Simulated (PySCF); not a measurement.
1-isocyanoprop-2-yne, C₄H₃N.
SMILES with atom numbers: `[C-:1]#[N+:2][CH2:3][C:4]#[CH:5]`

The computed photoelectron lines, unassigned: C 1s: 291.09 (area 1), 291.47 (area 1), 292.36 (area 1), 294.07 (area 1) eV; N 1s: 406.61 eV.

Method: delta-SCF UKS SCAN, pcX-2 on the ionised atom, pcseg-1 elsewhere, spin-free X2C in PySCF 2.14.0. Isolated species at its PBE0-D3(BJ)/def2-SVP geometry, gas phase.

Question: Order the carbon atoms by C 1s binding energy.

Answer: 291.09 eV: C5 (terminal alkyne carbon); 291.47 eV: C4 (alkyne carbon); 292.36 eV: C1 (isocyanide carbon); 294.07 eV: C3 (sp3 carbon bound to nitrogen). Lowest listed C 1s: C5, bonded to C (triple bond) and H. Highest, 2.98 eV above it: C3, bonded to N, C and 2 H. Summing the Pauling electronegativity differences to the bonded atoms, each weighted by its formal bond order, gives -0.35 for the lowest site and -0.21 for the highest; the largest sum, +1.47, belongs to C1, 1.71 eV below the top.

Bonded neighbours of each site: C1: N (triple bond); N2: C (triple bond) and C; C3: N, C and 2 H; C4: C (triple bond) and C; C5: C (triple bond) and H.

Question: What is the longest wavelength that can ionise C 1s of C5 vertically?

Answer: λ = hc/E = 12398.42 eV Å / 291.09 eV = 42.593 Å.

The unrestricted hole states depart most from a pure doublet (⟨S²⟩ = 0.75; over 0.85 named) for C 1s of C1 (0.87) and C 1s of C4 (0.87), which makes these values less certain.

The PySCF run behind this (8 atoms in its input) took 17 s on one thread of Arm Neoverse V1, with a peak memory of 0.37 GiB. The host was shared, so the time is rough.
